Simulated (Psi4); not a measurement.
# UB3LYP/cc-pwCVTZ (sweep point 5) run of PH2 (SMILES [PH2])

What is the vertical ionisation energy of PH2 at UB3LYP/cc-pwCVTZ (sweep point 5)? 

Program for the calculation: Psi4 1.11.

## (1) Starting point

The species is PH2 (3 atoms), meant as a doublet with charge 0. SMILES: `[PH2]`. The shape is that of a GFN2-xTB optimisation.

Bond lengths: P1–H2 1.392 Å, P1–H3 1.392 Å. Angles: H2–P1–H3 91.4°.

## (2) A single-point energy at UB3LYP/cc-pwCVTZ (sweep point 5)

The input, job.dat:

```
memory 1.6 GB

molecule geom {
  0 2
  P      0.514470    -0.302750     0.252680
  H      0.111510     1.027360     0.172420
  H     -0.625980    -0.724620    -0.425100
  symmetry c1
}

set basis cc-pwCVTZ
set reference uks
set puream true
set scf_type pk
set dft_radial_points 99
set dft_spherical_points 590
set maxiter 150

e, wfn = energy('b3lyp', return_wfn=True)
print_variables()
```

Command:

```bash
$ psi4 -i job.dat -o job.out -n 1
```

job.out:

```text
[...]
  Running in c1 symmetry.
[...]
  Nuclear repulsion =   11.669271134122123
[...]
  Multiplicity = 2
[...]
  Nalpha       = 9
  Nbeta        = 8
[...]
    Number of basis functions: 87
[...]
   @UKS iter   1:  -342.50279995634980   -2.67811e-01   4.71611e-03 DIIS/ADIIS
[...]
   @UKS iter   7:  -342.54549533489063   -5.19895e-08   4.15547e-07 DIIS
[...]
   @S^2 Observed:                7.550256692E-01
[...]
    Orbital Energies [Eh]
    ---------------------
    Alpha Occupied:
       1A    -77.063001     2A     -6.556487     3A     -4.722620
       4A     -4.715377     5A     -4.712416     6A     -0.643455
       7A     -0.394373     8A     -0.313791     9A     -0.251079
    Alpha Virtual:
      10A      0.022240    11A      0.035785    12A      0.168676
      13A      0.181290    14A      0.235255    15A      0.236476
      16A      0.242176    17A      0.255977    18A      0.259937
      19A      0.349452    20A      0.391800    21A      0.499999
      22A      0.580610    23A      0.779448    24A      0.821132
      25A      0.847247    26A      0.883889    27A      0.995382
[...]
  @UKS Final Energy:  -342.54549533489063
   => Energetics <=
    Nuclear Repulsion Energy =             11.6692711341221234
    One-Electron Energy =                -496.2587983561045348
    Two-Electron Energy =                 161.3593935803456247
    DFT Exchange-Correlation Energy =     -19.3153616932538625
    Empirical Dispersion Energy =           0.0000000000000000
    VV10 Nonlocal Energy =                  0.0000000000000000
    Total Energy =                       -342.5454953348906315
[...]
 Multipole Moments:
 ------------------------------------------------------------------------------------
     Multipole            Electronic (a.u.)      Nuclear  (a.u.)        Total (a.u.)
 ------------------------------------------------------------------------------------
 L = 1.  Multiply by 2.5417464519 to convert [e a0] to [Debye]
 Dipole X            :          1.3530410           -1.5599025           -0.2068615
 Dipole Y            :         -0.7187226            0.8286003            0.1098777
 Dipole Z            :          0.0000000            0.0000000            0.0000000
 Magnitude           :                                                    0.2342323
[...]
```

Run time: 12 s. Hardware: 1 thread of Intel Xeon Platinum 8259CL at 2.50GHz (Skylake/Cascade Lake), shared host; peak memory 0.89 GiB.

## (3) The singlet cation

The input, h2p.in:

```
memory 1.6 GB

molecule system {
  1 1
  P      0.514470    -0.302750     0.252680
  H      0.111510     1.027360     0.172420
  H     -0.625980    -0.724620    -0.425100
  units angstrom
  symmetry c1
}

set {
  basis cc-pwCVTZ
  puream true
  scf_type pk
  dft_radial_points 99
  dft_spherical_points 590
}

e, wfn = energy("b3lyp", return_wfn=True)
print_variables()
```

Command:

```bash
$ psi4 h2p.in h2p.out -n 1
```

h2p.out:

```text
[...]
  Running in c1 symmetry.
[...]
  Nuclear repulsion =   11.669271134122123
[...]
  Multiplicity = 1
[...]
  Nalpha       = 8
  Nbeta        = 8
[...]
    Number of basis functions: 87
[...]
   @RKS iter   1:  -342.17161295743603    6.33763e-02   3.37905e-03 ADIIS/DIIS
[...]
   @RKS iter   6:  -342.18102464747597   -7.32967e-09   7.71023e-07 DIIS
[...]
    Orbital Energies [Eh]
    ---------------------
    Doubly Occupied:
       1A    -77.447208     2A     -6.933557     3A     -5.102438
       4A     -5.089643     5A     -5.086565     6A     -0.954904
       7A     -0.697952     8A     -0.618038
[...]
  @RKS Final Energy:  -342.18102464747597
   => Energetics <=
    Nuclear Repulsion Energy =             11.6692711341221234
    One-Electron Energy =                -490.2534020108423078
    Two-Electron Energy =                 155.4808223285296549
    DFT Exchange-Correlation Energy =     -19.0777160992854817
    Empirical Dispersion Energy =           0.0000000000000000
    VV10 Nonlocal Energy =                  0.0000000000000000
    Total Energy =                       -342.1810246474759651
[...]
 Multipole Moments:
 ------------------------------------------------------------------------------------
     Multipole            Electronic (a.u.)      Nuclear  (a.u.)        Total (a.u.)
 ------------------------------------------------------------------------------------
 L = 1.  Multiply by 2.5417464519 to convert [e a0] to [Debye]
 Dipole X            :          1.1828349           -1.5599025           -0.3770676
 Dipole Y            :         -0.6283081            0.8286003            0.2002922
 Dipole Z            :          0.0000000            0.0000000            0.0000000
 Magnitude           :                                                    0.4269624
[...]
```

It took 8.4 s on 1 thread of Intel Xeon Platinum 8259CL at 2.50GHz (Skylake/Cascade Lake), shared host; peak memory 0.89 GiB.

## (4) Results

Level: UB3LYP/cc-pwCVTZ (sweep point 5).

| quantity | value |
| --- | --- |
| doublet PH2: total energy | -342.54550 Eh |
| doublet PH2: dipole moment | 0.60 D |
| doublet PH2: HOMO energy (highest over α and β) | -6.83 eV |
| doublet PH2: LUMO energy (lowest over α and β) | -3.44 eV |
| doublet PH2: ⟨S²⟩ | 0.755 |
| singlet cation: total energy | -342.18102 Eh |
| singlet cation: HOMO energy | -16.82 eV |
| singlet cation: LUMO energy | -12.95 eV |
| singlet cation: HOMO–LUMO gap | 3.87 eV |
| vertical ionisation energy (to the singlet cation) | 9.918 eV |

In words: Removing an electron at fixed nuclei costs 9.92 eV (957 kJ/mol). Only the singlet of the ionised species was computed; a triplet could lie lower.
